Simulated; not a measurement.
Debugging a single point in a Gaussian basis of C4H6NO, SMILES C=C(C)C([NH])=O (unnamed code's Python interface).

Run as a notebook:

In [1]:
```python
import dft as az
import numpy as np
import pandas as pd
```

In [2]:
```python
BASIS_SET = 'def-2SVP'
FUNCTIONAL = 'r2scan0'
```

In [3]:
```python
system = (
    az.Crystal.molecule()
    .atom('C', (-1.2229, -1.1588, -0.1991))
    .atom('C', (-0.2975, -0.2017, -0.058))
    .atom('C', (-0.7198, 1.201, 0.2857))
    .atom('C', (1.1452, -0.5179, -0.1775))
    .atom('N', (2.1215, 0.4968, 0.0495))
    .atom('O', (1.5261, -1.6818, -0.4783))
    .atom('H', (-0.9486, -2.1814, -0.4256))
    .atom('H', (-2.2771, -0.9372, -0.088))
    .atom('H', (-0.1692, 1.9287, -0.347))
    .atom('H', (-1.8066, 1.36, 0.1159))
    .atom('H', (-0.4925, 1.404, 1.3531))
    .atom('H', (3.1414, 0.2881, -0.0308))
)
```

In [4]:
```python
calculation = (
    system.calculation()
    .basis(gaussian=BASIS_SET)
    .functional(FUNCTIONAL)
    .spin('collinear', total=1)
    .forces()
)
print(calculation.to_yaml())
out = calculation.run(threads=1, pin='off')
summary = out.report
```
```text
crystal:
  periodic: [false, false, false]
  atoms:
    - { symbol: C, position_ang: [-1.2229, -1.1588, -0.1991] }
    - { symbol: C, position_ang: [-0.2975, -0.2017, -0.058] }
    - { symbol: C, position_ang: [-0.7198, 1.201, 0.2857] }
    - { symbol: C, position_ang: [1.1452, -0.5179, -0.1775] }
    - { symbol: "N", position_ang: [2.1215, 0.4968, 0.0495] }
    - { symbol: O, position_ang: [1.5261, -1.6818, -0.4783] }
    - { symbol: H, position_ang: [-0.9486, -2.1814, -0.4256] }
    - { symbol: H, position_ang: [-2.2771, -0.9372, -0.088] }
    - { symbol: H, position_ang: [-0.1692, 1.9287, -0.347] }
    - { symbol: H, position_ang: [-1.8066, 1.36, 0.1159] }
    - { symbol: H, position_ang: [-0.4925, 1.404, 1.3531] }
    - { symbol: H, position_ang: [3.1414, 0.2881, -0.0308] }
basis:
  gaussian:
    orbitals: def-2SVP
hamiltonian:
  xc: r2scan0
magnetization:
  spin_polarized: true
  initial_magnetization: 1.0
output:
  forces: true

Traceback (most recent call last):
  File "<cell 4>", line 9, in <module>
    out = calculation.run(threads=1, pin='off')
  ...
dft.GaussianBasisError: pseudopotentials/gaussian/def-2svp.bse can't be read: No such file or directory (os error 2)
```

Why does it end like this?

The fault: the library has no basis set of that name. Mended:

```diff
--- before
+++ after
@@
 # %%
-BASIS_SET = 'def-2SVP'
+BASIS_SET = 'def2-SVP'
 FUNCTIONAL = 'r2scan0'
```

Run as a notebook:

(earlier cells as before)

**Cell 2**
```python
BASIS_SET = 'def2-SVP'
FUNCTIONAL = 'r2scan0'
```

**Cell 3**
```python
system = (
    az.Crystal.molecule()
    .atom('C', (-1.2229, -1.1588, -0.1991))
    .atom('C', (-0.2975, -0.2017, -0.058))
    .atom('C', (-0.7198, 1.201, 0.2857))
    .atom('C', (1.1452, -0.5179, -0.1775))
    .atom('N', (2.1215, 0.4968, 0.0495))
    .atom('O', (1.5261, -1.6818, -0.4783))
    .atom('H', (-0.9486, -2.1814, -0.4256))
    .atom('H', (-2.2771, -0.9372, -0.088))
    .atom('H', (-0.1692, 1.9287, -0.347))
    .atom('H', (-1.8066, 1.36, 0.1159))
    .atom('H', (-0.4925, 1.404, 1.3531))
    .atom('H', (3.1414, 0.2881, -0.0308))
)
```

**Cell 4**
```python
calculation = (
    system.calculation()
    .basis(gaussian=BASIS_SET)
    .functional(FUNCTIONAL)
    .spin('collinear', total=1)
    .forces()
)
print(calculation.to_yaml())
out = calculation.run(threads=1, pin='off')
summary = out.report
```
Output:
```text
crystal:
  periodic: [false, false, false]
  atoms:
    - { symbol: C, position_ang: [-1.2229, -1.1588, -0.1991] }
    - { symbol: C, position_ang: [-0.2975, -0.2017, -0.058] }
    - { symbol: C, position_ang: [-0.7198, 1.201, 0.2857] }
    - { symbol: C, position_ang: [1.1452, -0.5179, -0.1775] }
    - { symbol: "N", position_ang: [2.1215, 0.4968, 0.0495] }
    - { symbol: O, position_ang: [1.5261, -1.6818, -0.4783] }
    - { symbol: H, position_ang: [-0.9486, -2.1814, -0.4256] }
    - { symbol: H, position_ang: [-2.2771, -0.9372, -0.088] }
    - { symbol: H, position_ang: [-0.1692, 1.9287, -0.347] }
    - { symbol: H, position_ang: [-1.8066, 1.36, 0.1159] }
    - { symbol: H, position_ang: [-0.4925, 1.404, 1.3531] }
    - { symbol: H, position_ang: [3.1414, 0.2881, -0.0308] }
basis:
  gaussian:
    orbitals: def2-SVP
hamiltonian:
  xc: r2scan0
magnetization:
  spin_polarized: true
  initial_magnetization: 1.0
output:
  forces: true
```

**Cell 5**
```python
summary['converged'], summary['free_energy_ev']
```
Output:
```text
(True, -7768.996239035291)
```

**Cell 6**
```python
for key in ('converged', 'free_energy_ev', 'reference_energy_ev', 'n_frozen', 'n_occupied', 'n_virtual'):
    print(f'{key:22s} {summary[key]}')
```
Output:
```text
converged              True
free_energy_ev         -7768.996239035291
reference_energy_ev    -7768.996239035291
n_frozen               0
n_occupied             [23, 22]
n_virtual              [91, 92]
```

**Cell 7**
```python
state = summary['mean_field']['state']
print(f'mean field: {state["energy"]["hartree"]:.7f} Ha, <S^2> = {abs(state["spin_squared"]):.4f}, stability: {state.get("stability", {}).get("kind")}')
```
Output:
```text
mean field: -285.5053458 Ha, <S^2> = 0.8433, stability: minimum
```

**Cell 8**
```python
symbols = [site.symbol for site in system.cartesian_sites]
print('forces (eV/A)')
for symbol, f in zip(symbols, summary['forces_ev_ang']):
    print(f'  {symbol:2s} {f[0]:9.4f} {f[1]:9.4f} {f[2]:9.4f}')
```
Output:
```text
forces (eV/A)
  C     0.4728   -0.2866   -0.1493
  C    -0.4762    0.8770    0.3449
  C     0.1640    0.3660   -0.1621
  C     3.1694   -1.6513   -0.5545
  N    -1.6057    0.0827    0.0908
  O    -0.7316    1.8877    0.5157
  H     0.1389   -0.1949   -0.0333
  H    -0.1555    0.1209    0.0009
  H    -0.1900   -0.2098    0.4833
  H     0.5610   -0.2190    0.1496
  H    -0.0151    0.1470   -0.4761
  H    -1.3320   -0.9197   -0.2098
```

**Cell 9**
```python
charges = summary['charge_distribution']
table = pd.DataFrame({'atom': symbols, 'mulliken': charges['mulliken_charges_e'], 'lowdin': charges['lowdin_charges_e']})
print(table.round(3).to_string())
print('dipole (e A):', np.round(charges['dipole_moment_e_ang'], 4) + 0.0)
```
Output:
```text
   atom  mulliken  lowdin
0     C    -0.016   0.077
1     C    -0.277  -0.180
2     C     0.019   0.045
3     C     0.202  -0.215
4     N    -0.189   0.123
5     O    -0.221   0.059
6     H     0.074   0.010
7     H     0.058   0.011
8     H     0.067   0.016
9     H     0.048   0.014
10    H     0.073   0.024
11    H     0.163   0.015
dipole (e A): [-0.1504  0.2042  0.0672]
```

Notes:
- Total energies depend on the basis set; only differences at equal settings carry meaning.
- The geometry is a force-field or estimated start, not a minimum of this method, and the basis set is short of its limit.
- The run takes the species as open-shell (spin multiplicity 2), which needn't be its ground state.
- The Löwdin charges here are taken after orthogonalising the functions within each atom; they differ from plain Löwdin charges, and their signs can be unphysical.
- The expectation value of S² is noticeably off S(S+1) in at least one run, so that state is spin-contaminated.
- Hardware and time: 38 s on 1 thread of Arm Neoverse V1, with other jobs on the host, peak memory 0.49 GiB.
